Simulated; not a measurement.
Born–Oppenheimer molecular dynamics of BH$_{4}$NO (7 atoms, charge 0, multiplicity 1). It starts from a relaxed structure.

All numbers below come from an electronic-structure code, RKS B3LYP/cc-pVDZ.

```yaml
ensemble: NVT, Nosé–Hoover chain
time_step: 0.5 fs
steps_asked: 166
set_temperature: 100 K
thermostat: time constant 100 fs, chain length 3
seed: 753644
```

Frames 0.5 fs apart, positions in Å, forces in eV/Å.

Velocities at 50 fs (Å/ps):

```
B -0.33 -0.72 2.09
N -0.79 -0.27 -0.62
H 1.42 4.30 1.19
H 3.14 -1.45 -0.08
O 0.04 0.59 -1.00
H 6.84 -5.81 1.62
H 2.58 5.06 -0.64
```

```xyz
7
Properties=species:S:1:pos:R:3:forces:R:3 time_fs=50 energy_less_start_eV=0.057 T=19
B 0.082 -0.183 0.151 0.76 -0.31 -0.43
N -0.017 0.040 1.526 -0.32 0.04 -0.16
H -0.929 0.130 1.945 -0.02 0.04 0.32
H 0.772 0.029 2.159 -0.01 0.10 0.01
O 1.361 -0.286 -0.396 -0.48 0.01 0.56
H 1.341 -0.714 -1.252 0.00 0.02 -0.44
H -0.917 -0.321 -0.529 0.08 0.10 0.14
7
Properties=species:S:1:pos:R:3:forces:R:3 time_fs=50.5 energy_less_start_eV=0.057 T=19
B 0.082 -0.183 0.152 0.78 -0.31 -0.50
N -0.018 0.040 1.526 -0.24 0.04 -0.06
H -0.928 0.132 1.946 -0.03 0.04 0.32
H 0.773 0.028 2.159 -0.07 0.10 -0.03
O 1.361 -0.286 -0.397 -0.48 -0.01 0.55
H 1.344 -0.717 -1.252 -0.02 0.04 -0.40
H -0.916 -0.319 -0.529 0.06 0.09 0.13
7
Properties=species:S:1:pos:R:3:forces:R:3 time_fs=51 energy_less_start_eV=0.056 T=20
B 0.082 -0.184 0.153 0.79 -0.30 -0.56
N -0.018 0.040 1.525 -0.18 0.04 0.03
H -0.928 0.135 1.948 -0.03 0.04 0.31
H 0.775 0.028 2.159 -0.12 0.10 -0.08
O 1.361 -0.286 -0.397 -0.46 -0.05 0.49
H 1.348 -0.719 -1.253 -0.03 0.08 -0.32
H -0.914 -0.316 -0.529 0.04 0.08 0.12
7
Properties=species:S:1:pos:R:3:forces:R:3 time_fs=51.5 energy_less_start_eV=0.055 T=21
B 0.082 -0.184 0.154 0.79 -0.29 -0.61
N -0.019 0.040 1.525 -0.13 0.05 0.13
H -0.927 0.137 1.950 -0.01 0.04 0.29
H 0.776 0.027 2.159 -0.16 0.10 -0.11
O 1.361 -0.285 -0.397 -0.44 -0.10 0.40
H 1.351 -0.722 -1.254 -0.05 0.13 -0.21
H -0.912 -0.313 -0.529 0.01 0.07 0.11
7
Properties=species:S:1:pos:R:3:forces:R:3 time_fs=52 energy_less_start_eV=0.054 T=23
B 0.083 -0.185 0.155 0.78 -0.27 -0.64
N -0.019 0.040 1.525 -0.12 0.05 0.22
H -0.927 0.139 1.954 0.02 0.03 0.25
H 0.777 0.028 2.159 -0.19 0.10 -0.13
O 1.361 -0.285 -0.398 -0.41 -0.17 0.29
H 1.354 -0.724 -1.256 -0.06 0.20 -0.08
H -0.911 -0.309 -0.528 -0.02 0.06 0.09
7
Properties=species:S:1:pos:R:3:forces:R:3 time_fs=52.5 energy_less_start_eV=0.053 T=24
B 0.083 -0.185 0.155 0.76 -0.25 -0.66
N -0.020 0.040 1.524 -0.12 0.06 0.29
H -0.926 0.142 1.957 0.05 0.02 0.21
H 0.777 0.028 2.158 -0.19 0.10 -0.14
O 1.361 -0.285 -0.398 -0.37 -0.23 0.18
H 1.357 -0.726 -1.258 -0.08 0.26 0.05
H -0.909 -0.306 -0.527 -0.05 0.04 0.07
7
Properties=species:S:1:pos:R:3:forces:R:3 time_fs=53 energy_less_start_eV=0.052 T=26
B 0.084 -0.186 0.155 0.73 -0.23 -0.67
N -0.020 0.040 1.524 -0.15 0.06 0.34
H -0.926 0.145 1.962 0.09 0.01 0.16
H 0.777 0.029 2.156 -0.17 0.10 -0.12
O 1.360 -0.285 -0.398 -0.33 -0.29 0.09
H 1.360 -0.727 -1.260 -0.09 0.31 0.16
H -0.908 -0.302 -0.526 -0.08 0.03 0.05
7
Properties=species:S:1:pos:R:3:forces:R:3 time_fs=53.5 energy_less_start_eV=0.051 T=28
B 0.085 -0.187 0.156 0.68 -0.21 -0.66
N -0.021 0.040 1.524 -0.19 0.07 0.38
H -0.925 0.147 1.966 0.13 0.01 0.11
H 0.776 0.029 2.155 -0.13 0.10 -0.10
O 1.360 -0.285 -0.398 -0.28 -0.33 0.02
H 1.363 -0.728 -1.262 -0.11 0.35 0.23
H -0.906 -0.299 -0.525 -0.10 0.02 0.03
7
Properties=species:S:1:pos:R:3:forces:R:3 time_fs=54 energy_less_start_eV=0.050 T=30
B 0.086 -0.188 0.156 0.62 -0.18 -0.64
N -0.021 0.040 1.524 -0.23 0.07 0.39
H -0.924 0.150 1.971 0.15 0.00 0.06
H 0.775 0.030 2.153 -0.08 0.09 -0.06
O 1.359 -0.284 -0.398 -0.22 -0.35 -0.02
H 1.365 -0.727 -1.263 -0.12 0.37 0.27
H -0.905 -0.295 -0.524 -0.12 0.00 0.01
7
Properties=species:S:1:pos:R:3:forces:R:3 time_fs=54.5 energy_less_start_eV=0.048 T=33
B 0.087 -0.189 0.156 0.55 -0.15 -0.61
N -0.022 0.039 1.524 -0.27 0.07 0.38
H -0.922 0.153 1.976 0.16 -0.01 0.01
H 0.774 0.032 2.151 -0.01 0.09 -0.02
O 1.359 -0.284 -0.398 -0.17 -0.36 -0.01
H 1.367 -0.726 -1.264 -0.13 0.36 0.26
H -0.904 -0.292 -0.523 -0.13 -0.01 -0.01
7
Properties=species:S:1:pos:R:3:forces:R:3 time_fs=55 energy_less_start_eV=0.046 T=36
B 0.089 -0.190 0.155 0.46 -0.11 -0.57
N -0.023 0.039 1.524 -0.29 0.07 0.35
H -0.920 0.155 1.982 0.16 -0.02 -0.03
H 0.773 0.033 2.149 0.05 0.09 0.02
O 1.358 -0.284 -0.399 -0.11 -0.34 0.03
H 1.369 -0.724 -1.263 -0.13 0.34 0.21
H -0.904 -0.288 -0.521 -0.14 -0.03 -0.03
7
Properties=species:S:1:pos:R:3:forces:R:3 time_fs=55.5 energy_less_start_eV=0.044 T=40
B 0.090 -0.191 0.155 0.37 -0.07 -0.52
N -0.024 0.039 1.524 -0.29 0.06 0.32
H -0.918 0.158 1.987 0.14 -0.02 -0.06
H 0.772 0.035 2.147 0.12 0.09 0.07
O 1.358 -0.284 -0.399 -0.06 -0.30 0.11
H 1.371 -0.721 -1.263 -0.14 0.29 0.12
H -0.904 -0.285 -0.520 -0.13 -0.04 -0.04
```

Of the whole run (83 fs, mean temperature of the second half 55 K): The conserved energy stayed within 0.023 meV per atom of its start (net change 0.011 meV per atom), so the integration is sound. The mean temperature of the second half is 45 % below the set value. A run of 0.083 ps of so small a system gives no equilibrium averages.

Time of the run: 100 s on 2 threads of AMD EPYC 7B13 (Zen 3), with other jobs on the host, peak memory 0.12 GiB.
